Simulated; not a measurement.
Which YAML input does this script hand to the engine? (the Python package of the program (0.2.0))

`run_cas.py`
```python
'''Static correlation in H5NSi: natural occupations of an active space.'''

import dft

geometry = (
    dft.Crystal.molecule()
    .atom('N', [-0.0191, -1.1153, -0.1074])
    .atom('Si', [0.1445, 0.608, -0.1519])
    .atom('H', [-1.0939, -1.2741, -0.0765])
    .atom('H', [0.4206, -1.4305, 0.7277])
    .atom('H', [-0.5316, 1.1237, -1.3713])
    .atom('H', [-0.4866, 1.1383, 1.0795])
    .atom('H', [1.6274, 0.8819, -0.1458])
)

base = (
    geometry.calculation()
    .basis(gaussian='def2-SVP')
    .correlation(active_electrons=6, active_orbitals=6)
)
for method in ['sc_nevpt2']:
    report = (base if method is None else base.correlation(method)).run(threads=1).report
    space = report['configurations']
    state = space['states'][0]
    print(method or 'casscf', f'total {report["free_energy_ev"] / 27.211386246:.6f} Ha, active-space state {state["energy"]["hartree"]:.6f} Ha, mean field {report["reference_energy_ev"] / 27.211386246:.6f} Ha')
    print('  determinants', state['n_determinants'], ' natural occupations', [round(n, 3) for n in space['natural_occupations']])
print('effectively unpaired electrons, sum of min(n, 2 - n):', round(sum(min(n, 2 - n) for n in space['natural_occupations']), 3))
```

Running `python run_cas.py` prints:
```text
sc_nevpt2 total -346.433539 Ha, active-space state -346.233392 Ha, mean field -346.160353 Ha
  determinants 400  natural occupations [1.981, 1.98, 1.975, 0.025, 0.02, 0.019]
effectively unpaired electrons, sum of min(n, 2 - n): 0.129
```

`input.yaml`:
```yaml
crystal:
  periodic: [false, false, false]
  atoms:
    - { symbol: "N", position_ang: [-0.0191, -1.1153, -0.1074] }
    - { symbol: Si, position_ang: [0.1445, 0.608, -0.1519] }
    - { symbol: H, position_ang: [-1.0939, -1.2741, -0.0765] }
    - { symbol: H, position_ang: [0.4206, -1.4305, 0.7277] }
    - { symbol: H, position_ang: [-0.5316, 1.1237, -1.3713] }
    - { symbol: H, position_ang: [-0.4866, 1.1383, 1.0795] }
    - { symbol: H, position_ang: [1.6274, 0.8819, -0.1458] }
basis:
  gaussian:
    orbitals: def2-SVP
correlation:
  method: sc_nevpt2
  active_space:
    window:
      electrons: 6
      orbitals: 6
```

Total energies depend on the basis set; only differences at equal settings carry meaning. The geometry is a force-field or estimated start, not a minimum of this method, and the basis set is short of its limit. The active space starts as a window about the frontier orbitals and is then optimised, not chosen by chemistry. The whole script took 2.7 s on 1 thread of Arm Neoverse V2 (shared host), peak memory 0.16 GiB.

(Lines on the test bed's own set-up are left out of the output.)
